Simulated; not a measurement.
We consider 1T (CdI2-type) SnS2, described by r²SCAN+rVV10 (plane waves, PAW).

Settings: plane-wave cutoff 600 eV, 12×12×6 k mesh (along the axes of the cell as run), scalar-relativistic PAW data made under PBE.

Cell (relaxed at this level):

Space group P-3m1 (No. 164); a = b = 3.661 Å, c = 5.965 Å, α = β = 90.00°, γ = 120.00°

```csv
atom,site,symmetry,x,y,z
Sn,1a,-3m.,0.0000,0.0000,0.0000
S,2d,3m.,0.3333,0.6667,0.2455
```

### Question
What does this level give for the polycrystal shear modulus (Hill average), elastic constant C66, elastic constant C33, elastic constant C11, elastic constant C12, elastic constant C13 and elastic constant C44?

### Answer

polycrystal shear modulus (Hill average): 22.7 GPa
elastic constant C66: 49.7 GPa
elastic constant C33: 27.8 GPa
elastic constant C11: 135 GPa
elastic constant C12: 36.0 GPa
elastic constant C13: 11.3 GPa
elastic constant C44: 9.34 GPa

Elastic constants are with the ions relaxed.

Spin–orbit coupling is not included.

Computed values are for the static lattice.
